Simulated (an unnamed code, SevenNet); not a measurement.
**How the volume per atom of litharge SnO moves with the method**

No measured value is used here.

```
level (code)           value (Å³/atom)
---------------------  ---------------
SevenNet-0                       20.88
LDA (unnamed code)                         …
PBE (unnamed code)                     18.97
PBE+SOC (unnamed code)                 18.95
PBE-D4 (unnamed code)                  17.41
r²SCAN+rVV10 (unnamed code)            17.12
HSE06 (unnamed code)                   18.10
PBE0-D4 (unnamed code)                     …
```

Q: Fill in the missing entries.

A: 
- LDA (unnamed code), value (Å³/atom): 16.52
- PBE0-D4 (unnamed code), value (Å³/atom): 16.78

SevenNet-0: the cell has another shape than the first-principles one, perhaps another minimum in the same group. LDA: LDA has no dispersion term either, though it tends to give short spacings of layers, chains or molecules. PBE, PBE+SOC: for a layered or molecular solid the relaxed cell lies over 5 % above the published volume, where the minimum can be shallow. PBE, PBE+SOC, HSE06: the cell comes from a level without a dispersion term, which matters for the spacing of layers, chains or molecules. PBE-D4, PBE0-D4: a distance lies near a switch of the dispersion term, which can move the cell. Cutoffs and k meshes differ between the levels. The unnamed code's density-functional and Hartree–Fock values are scalar-relativistic unless marked +SOC, with PAW data made under PBE.

Machine-learned potentials (SevenNet-0) are trained on DFT data: a solid inside that data is no test of them.
